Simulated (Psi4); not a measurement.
# CH4N (SMILES C[NH]) at UMN15/3ZaPa-NR (sweep point 2)

Aim: the vertical ionisation energy of CH4N at UMN15/3ZaPa-NR (sweep point 2), from 2 runs. 

Program for the calculation: Psi4 1.11.

## Step 1: The molecule

CH4N has 6 atoms, charge 0, and is taken as a doublet. SMILES: `C[NH]`. The shape is that of a PBE0-D4/def2-TZVP optimisation.

Bond lengths: C1–N2 1.430 Å, C1–H3 1.101 Å, C1–H4 1.091 Å, C1–H5 1.101 Å, N2–H6 1.025 Å. Angles: C1–N2–H6 106.9°, N2–C1–H3 111.4°, N2–C1–H4 110.8°, N2–C1–H5 111.7°, H3–C1–H4 108.5°, H3–C1–H5 105.6°, H4–C1–H5 108.6°.

## Step 2: A single-point energy at UMN15/3ZaPa-NR (sweep point 2)

input.dat reads:

```
memory 1600 MB

molecule system {
  0 2
  C     -0.12869035    -0.51646215    -0.44843201
  N     -0.53706016     0.79954312     1.87536421
  H     -0.50512379     0.70581271    -2.09003709
  H     -1.34718575    -2.17564169    -0.57390982
  H      1.84985290    -1.12835547    -0.64666428
  H      0.66820716     2.31510348     1.88349003
  units au
  symmetry c1
}

set {
  basis 3ZaPa-NR
  reference uks
  puream true
  scf_type pk
  dft_radial_points 99
  dft_spherical_points 590
  maxiter 150
}

result, w = energy("mn15", return_wfn=True)
```

The run is started by

```console
$ psi4 -i input.dat -o output.dat -n 1
```

output.dat:

```text
[...]
  Running in c1 symmetry.
[...]
  Nuclear repulsion =   36.269361590304371
[...]
  Multiplicity = 2
[...]
  Nalpha       = 9
  Nbeta        = 8
[...]
    Number of basis functions: 150
[...]
   @UKS iter   1:   -94.90529203475052   -4.16782e-01   4.17738e-03 ADIIS/DIIS
[...]
   @UKS iter   8:   -95.10702764910896   -1.82527e-07   5.58466e-07 DIIS
[...]
   @S^2 Observed:                7.534558177E-01
[...]
    Orbital Energies [Eh]
    ---------------------
    Alpha Occupied:
       1A    -14.119657     2A    -10.075974     3A     -0.931123
       4A     -0.698698     5A     -0.520577     6A     -0.487105
       7A     -0.450927     8A     -0.337780     9A     -0.305000
    Alpha Virtual:
      10A      0.025623    11A      0.043689    12A      0.048593
      13A      0.055301    14A      0.096432    15A      0.115395
      16A      0.130337    17A      0.136763    18A      0.150579
      19A      0.159091    20A      0.160683    21A      0.168019
      22A      0.173864    23A      0.231335    24A      0.235585
      25A      0.272048    26A      0.284284    27A      0.301803
[...]
  @UKS Final Energy:   -95.10702764910896
   => Energetics <=
    Nuclear Repulsion Energy =             36.2693615903043707
    One-Electron Energy =                -199.3449934256260576
    Two-Electron Energy =                  75.8202982313784872
    DFT Exchange-Correlation Energy =      -7.8516940451657495
    Empirical Dispersion Energy =           0.0000000000000000
    VV10 Nonlocal Energy =                  0.0000000000000000
    Total Energy =                        -95.1070276491089572
[...]
 Multipole Moments:
 ------------------------------------------------------------------------------------
     Multipole            Electronic (a.u.)      Nuclear  (a.u.)        Total (a.u.)
 ------------------------------------------------------------------------------------
 L = 1.  Multiply by 2.5417464519 to convert [e a0] to [Debye]
 Dipole X            :         -0.4117700            0.8852400            0.4734700
 Dipole Y            :          0.5674350           -0.4528197            0.1146153
 Dipole Z            :          1.3834973           -1.9943435           -0.6108462
 Magnitude           :                                                    0.7813089
[...]
```

Run time: 75 s. Hardware: 1 thread of Intel Xeon 6975P-C (Granite Rapids), shared host; peak memory 1.3 GiB.

## Step 3: The singlet cation at the same level

ch4n.dat reads:

```
memory 1600 MB

molecule mol {
  1 1
  C     -0.12869035    -0.51646215    -0.44843201
  N     -0.53706016     0.79954312     1.87536421
  H     -0.50512379     0.70581271    -2.09003709
  H     -1.34718575    -2.17564169    -0.57390982
  H      1.84985290    -1.12835547    -0.64666428
  H      0.66820716     2.31510348     1.88349003
  units au
  symmetry c1
}

set basis 3ZaPa-NR
set reference rks
set puream true
set scf_type pk
set dft_radial_points 99
set dft_spherical_points 590

energy('mn15')
print_variables()
```

The run is started by

```console
$ psi4 -n 1 ch4n.dat ch4n.out
```

ch4n.out:

```text
[...]
  Running in c1 symmetry.
[...]
  Nuclear repulsion =   36.269361590304371
[...]
  Multiplicity = 1
[...]
  Nalpha       = 8
  Nbeta        = 8
[...]
    Number of basis functions: 150
[...]
   @RKS iter   1:   -94.64115399972998   -1.52644e-01   2.81227e-03 ADIIS/DIIS
[...]
   @RKS iter   8:   -94.72344571393472   -3.28674e-08   1.58074e-07 DIIS
[...]
    Orbital Energies [Eh]
    ---------------------
    Doubly Occupied:
       1A    -14.538688     2A    -10.377833     3A     -1.267204
       4A     -1.003928     5A     -0.840130     6A     -0.772842
       7A     -0.755934     8A     -0.659952
[...]
  @RKS Final Energy:   -94.72344571393472
   => Energetics <=
    Nuclear Repulsion Energy =             36.2693615903043707
    One-Electron Energy =                -193.7333370062116842
    Two-Electron Energy =                  70.3828616991561091
    DFT Exchange-Correlation Energy =      -7.6423319971835006
    Empirical Dispersion Energy =           0.0000000000000000
    VV10 Nonlocal Energy =                  0.0000000000000000
    Total Energy =                        -94.7234457139347228
[...]
 Multipole Moments:
 ------------------------------------------------------------------------------------
     Multipole            Electronic (a.u.)      Nuclear  (a.u.)        Total (a.u.)
 ------------------------------------------------------------------------------------
 L = 1.  Multiply by 2.5417464519 to convert [e a0] to [Debye]
 Dipole X            :         -0.2795233            0.8852400            0.6057167
 Dipole Y            :          0.7445670           -0.4528197            0.2917473
 Dipole Z            :          1.3885184           -1.9943435           -0.6058251
 Magnitude           :                                                    0.9050045
[...]
```

It took 56 s on 1 thread of Intel Xeon 6975P-C (Granite Rapids), shared host; peak memory 1.3 GiB.

## Step 4: Results

At UMN15/3ZaPa-NR (sweep point 2):

| quantity | value |
| --- | --- |
| doublet CH4N: total energy | -95.10703 Eh |
| doublet CH4N: dipole moment | 1.99 D |
| doublet CH4N: HOMO energy (highest over α and β) | -8.30 eV |
| doublet CH4N: LUMO energy (lowest over α and β) | -1.59 eV |
| doublet CH4N: ⟨S²⟩ | 0.753 |
| singlet cation: total energy | -94.72345 Eh |
| singlet cation: HOMO energy | -17.96 eV |
| singlet cation: LUMO energy | -12.48 eV |
| singlet cation: HOMO–LUMO gap | 5.48 eV |
| vertical ionisation energy (to the singlet cation) | 10.438 eV |

In words: Removing an electron at fixed nuclei costs 10.44 eV (1007 kJ/mol). Only the singlet of the ionised species was computed; a triplet could lie lower.
